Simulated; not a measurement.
Input file:

```yaml
crystal:
  periodic: [false, false, false]
  atoms:
    - {symbol: P, position_ang: [0.077593, -0.037948, 0.000000]}
    - {symbol: H, position_ang: [0.193543, -0.037948, -1.514668]}
    - {symbol: H, position_ang: [-1.940832, 2.358226, 0.000000]}
    - {symbol: H, position_ang: [-0.830664, -1.116186, 0.000000]}
    - {symbol: H, position_ang: [0.193543, -0.037948, 1.514668]}
basis:
  gaussian: {orbitals: 6-31G}
magnetization: {spin_polarized: false, initial_magnetization: 1}
correlation: {method: bccd_t, electrons: all}
scf: {lower_state_search: light}
output: {forces: true}
```

```sh
$ dft run in.yaml --threads 1 --pin off --events-out ev --progress --plain --max-ram 2393MiB
```

Output:

```
269 factors; integrals over basis functions are off by at most 2.5e-4 eV
mean field evaluation 1: about -9325.4534 eV, gradient 1.1e1 eV
mean field evaluation 2: about -9325.4539 eV, gradient 1.1e1 eV
mean field evaluation 4: about -9327.5396 eV, gradient 2.6e0 eV
mean field evaluation 8: about -9327.6368 eV, gradient 1.6e-1 eV
mean field evaluation 16: about -9327.6071 eV, gradient 1.3e0 eV
mean field evaluation 32: about -9323.2615 eV, gradient 1.5e0 eV
mean field -9327.63748826 eV, -342.7843551938 hartree, gradient 1.7e-6 eV, S^2 0.750000; 2 other end points of the search recorded, 0 dependent functions left out
mean field evaluation 64: about -9327.6488 eV, gradient 1.0e-1 eV
mean field evaluation 96: about -9327.6662 eV, gradient 2.7e-1 eV
determinant -9327.63748826 eV, -342.7843551938 hartree, with singles and doubles -9330.29764875 eV, -342.8821142888 hartree
determinant -9324.21945121 eV, -342.6587446491 hartree, with singles and doubles -9329.58616956 eV, -342.8559679108 hartree
reference -9327.63748826 eV, -342.7843551938 hartree; 10, 9 occupied and 11, 12 virtual orbitals, 269 factors
second order -1.98357542 eV of doubles, -0.00325571 eV of singles
cycle   1  -2.66209946 eV  change   -1.9e-3 eV  update   4.2e-3
cycle   2  -2.66082048 eV  change    1.3e-3 eV  update   1.7e-3
cycle   3  -2.66023601 eV  change    5.8e-4 eV  update   1.4e-3
cycle   4  -2.66005161 eV  change    1.8e-4 eV  update   1.0e-3
cycle   5  -2.66047429 eV  change   -4.2e-4 eV  update   6.5e-4
cycle   6  -2.66068989 eV  change   -2.2e-4 eV  update   4.6e-4
cycle   7  -2.66075372 eV  change   -6.4e-5 eV  update   3.5e-4
cycle   8  -2.66068132 eV  change    7.2e-5 eV  update   2.4e-4
cycle   9  -2.66057946 eV  change    1.0e-4 eV  update   1.3e-4
cycle  10  -2.66062743 eV  change   -4.8e-5 eV  update   5.7e-5
cycle  11  -2.66063571 eV  change   -8.3e-6 eV  update   2.2e-5
cycle  12  -2.66063214 eV  change    3.6e-6 eV  update   9.3e-6
cycle  13  -2.66063077 eV  change    1.4e-6 eV  update   5.0e-6
cycle  14  -2.66063036 eV  change    4.1e-7 eV  update   3.6e-6
cycle  15  -2.66063179 eV  change   -1.4e-6 eV  update   3.0e-6
cycle  16  -2.66063243 eV  change   -6.5e-7 eV  update   2.2e-6
cycle  17  -2.66063211 eV  change    3.2e-7 eV  update   1.1e-6
perturbative correction -0.03806853 eV, -0.0013989927 hartree
the calculation of the forces begins
Total energy: -9330.33618890 eV, -342.8835306132 hartree
Atom 0 at     0.077593    -0.037948     0.000000 Å, force    -2.507303    -0.520043    -0.000000 eV/Å
Atom 1 at     0.193543    -0.037948    -1.514668 Å, force     1.491735     0.437510     1.566933 eV/Å
Atom 2 at    -1.940832     2.358226     0.000000 Å, force    -0.042706     0.052984     0.000000 eV/Å
Atom 3 at    -0.830664    -1.116186     0.000000 Å, force    -0.433461    -0.407961    -0.000000 eV/Å
Atom 4 at     0.193543    -0.037948     1.514668 Å, force     1.491735     0.437510    -1.566933 eV/Å
Dipole moment:     0.165200    -0.122433    -0.000000 e Å
```

Forces (eV/Å):
```
P   -2.507 -0.520  0.000
H    1.492  0.438  1.567
H   -0.043  0.053  0.000
H   -0.433 -0.408  0.000
H    1.492  0.438 -1.567
```

Ran on 1 thread of Intel Xeon Platinum 8488C, shared host: 1.5 s wall, 0.16 GiB peak host memory.
